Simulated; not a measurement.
Input (B3LYP-D3(BJ)/def2-TZVP):

Input:
```yaml
crystal:
  periodic: [false, false, false]
  atoms:
    - {symbol: Si, position_ang: [0.30373897, 0.27857228, 0.27282959]}
    - {symbol: Cl, position_ang: [-0.85811720, -0.89073537, 1.44933684]}
    - {symbol: Cl, position_ang: [1.47041214, -0.88517476, -0.90447396]}
    - {symbol: Cl, position_ang: [-0.86751607, 1.45869342, -0.88371003]}
basis:
  gaussian:
    orbitals: def2-TZVP
hamiltonian:
  xc: b3lyp
  dispersion: d3bj
magnetization: {spin_polarized: true, initial_magnetization: 1}
relax: {f_tol: 0.002, max_steps: 150}
```

Output:

```
Functional definition: B3LYP
integrals: 0.08 GiB planned
1050 factors; their error is unknown
mean field: 1.01 GiB planned
mean field evaluation 1: about -45450.5902 eV, gradient 1.3e1 eV
mean field evaluation 2: about -45450.7531 eV, gradient 1.3e1 eV
mean field evaluation 4: about -45451.3609 eV, gradient 8.5e-1 eV
mean field evaluation 8: about -45451.4786 eV, gradient 1.1e-1 eV
mean field evaluation 16: about -45451.4786 eV, gradient 1.3e-5 eV
mean field -45451.47862008 eV, -1670.3110311693 hartree, gradient 1.3e-5 eV, S^2 0.751911; 0 other end points of the search recorded, 0 dependent functions left out
the calculation of the forces begins
reference -45451.47887306 eV, -1670.3110404661 hartree; 33, 32 occupied and 115, 116 virtual orbitals, 1050 factors
relax step   1: F+E_penalty+E_count = -45451.80126166 eV  Δ(F+E_penalty+E_count) = +0.000e0 eV  max|allowed force component| = 3.734e-1 eV/Å  Δτ_max = 0.0000 Å  (27 SCF iters, accepted)
these checks for a lower state are left out or cut short: starts, cluster_reference, orbital_swaps, neighbouring_geometries, increment
integrals: 0.08 GiB planned
1050 factors; their error is unknown
mean field: 1.01 GiB planned
mean field -45451.51396383 eV, -1670.3123300281 hartree, gradient 5.8e-5 eV, S^2 0.752108; 0 other end points of the search recorded, 0 dependent functions left out
the calculation of the forces begins
reference -45451.51421830 eV, -1670.3123393798 hartree; 33, 32 occupied and 115, 116 virtual orbitals, 1050 factors
relax step   2: F+E_penalty+E_count = -45451.83201780 eV  Δ(F+E_penalty+E_count) = -3.076e-2 eV  max|allowed force component| = 3.157e-2 eV/Å  Δτ_max = 0.0320 Å  (29 SCF iters, accepted)
these checks for a lower state are left out or cut short: starts, cluster_reference, orbital_swaps, neighbouring_geometries, increment
integrals: 0.08 GiB planned
1050 factors; their error is unknown
mean field: 1.01 GiB planned
mean field -45451.51340121 eV, -1670.3123093520 hartree, gradient 4.9e-5 eV, S^2 0.752105; 0 other end points of the search recorded, 0 dependent functions left out
the calculation of the forces begins
reference -45451.51365541 eV, -1670.3123186937 hartree; 33, 32 occupied and 115, 116 virtual orbitals, 1050 factors
relax step   3: F+E_penalty+E_count = -45451.83218144 eV  Δ(F+E_penalty+E_count) = -1.636e-4 eV  max|allowed force component| = 1.931e-2 eV/Å  Δτ_max = 0.0082 Å  (29 SCF iters, accepted)
these checks for a lower state are left out or cut short: starts, cluster_reference, orbital_swaps, neighbouring_geometries, increment
integrals: 0.08 GiB planned
1050 factors; their error is unknown
mean field: 1.01 GiB planned
mean field evaluation 32: about -45451.5137 eV, gradient 2.7e-5 eV
mean field -45451.51368107 eV, -1670.3123196370 hartree, gradient 2.7e-5 eV, S^2 0.752102; 0 other end points of the search recorded, 0 dependent functions left out
the calculation of the forces begins
reference -45451.51393535 eV, -1670.3123289815 hartree; 33, 32 occupied and 115, 116 virtual orbitals, 1050 factors
relax step   4: F+E_penalty+E_count = -45451.83226293 eV  Δ(F+E_penalty+E_count) = -8.149e-5 eV  max|allowed force component| = 7.831e-4 eV/Å  Δτ_max = 0.0035 Å  (24 SCF iters, accepted)
integrals: 0.08 GiB planned
1050 factors; their error is unknown
mean field: 1.01 GiB planned
mean field -45451.51368107 eV, -1670.3123196370 hartree, gradient 2.7e-5 eV, S^2 0.752102; 1 other end points of the search recorded, 0 dependent functions left out
the calculation of the forces begins
reference -45451.51393535 eV, -1670.3123289815 hartree; 33, 32 occupied and 115, 116 virtual orbitals, 1050 factors
Total energy: -45451.83251721 eV, -1670.3240366487 hartree
Atom 0 at     0.312526     0.287328     0.281366 Å, force    -0.000766    -0.000679    -0.000783 eV/Å
Atom 1 at    -0.872355    -0.905100     1.469234 Å, force     0.000637     0.000633    -0.000550 eV/Å
Atom 2 at     1.490385    -0.899656    -0.918868 Å, force    -0.000558     0.000643     0.000656 eV/Å
Atom 3 at    -0.882039     1.478783    -0.897749 Å, force     0.000687    -0.000598     0.000677 eV/Å
Dipole moment:     0.076593     0.075718     0.075941 e Å
```
